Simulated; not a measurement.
## Structure relaxation of GePdS3

Computed with DFT PBE, scalar-relativistic, plane waves, PAW. Cutoff 420 eV, Γ-centred k mesh, Gaussian smearing, no spin polarisation in the final step.

GePdS3 was placed on the cubic perovskite structure type (Pm-3m, No. 221), with Ge in place of Sr, Pd in place of Ti, S in place of O, at a guessed volume.

```
Ge Pd S
1.0
     4.80827    0.00000    0.00000
     0.00000    4.80827    0.00000
     0.00000    0.00000    4.80827
Ge Pd S
1 1 3
Direct
  0.00000 0.00000 0.00000
  0.50000 0.50000 0.50000
  0.00000 0.50000 0.50000
  0.50000 0.00000 0.50000
  0.50000 0.50000 0.00000
```

Cell and atoms relax at zero pressure; the relaxation can't lower the symmetry of the start. After a coarse first stage the cell is made exact in the group found at 0.06 Å.

Formation energies are uncorrected and refer to the elements' standard structures at the same level.

Q: Describe the relaxed structure.

A: It keeps Pm-3m (No. 221). The result still has the cubic perovskite structure. Conventional cell: a = 4.699 Å. Ge has 12 S at 3.32 Å; around Pd lie 6 S at 2.35 Å; S is coordinated by 2 Pd at 2.35 Å.

```
Ge Pd S
1.0
     4.69913    0.00000    0.00000
     0.00000    4.69913    0.00000
     0.00000    0.00000    4.69913
Ge Pd S
1 1 3
Direct
  0.00000 0.00000 0.00000
  0.50000 0.50000 0.50000
  0.00000 0.50000 0.50000
  0.50000 0.00000 0.50000
  0.50000 0.50000 0.00000
```

Q: What are its volume, energy, density and gap?

A: The volume per atom is 20.75 Å³ and the density is 4.40 g/cm³. The energy over the elements is 0.44 eV/atom and the gap on the 8×8×8 mesh is 0 eV (a metal).

The final run used a 8×8×8 mesh on its 5-atom cell and 0.10 eV smearing. A later test with randomly moved atoms lowered the energy by 420 meV/atom on a coarse mesh, so it isn't stable against such moves and is likely a saddle point held by symmetry. The steps took about 20 core-seconds in all.

Cost: 6 runs of about 17 core-minutes in all, on Arm Neoverse V2 (shared hosts).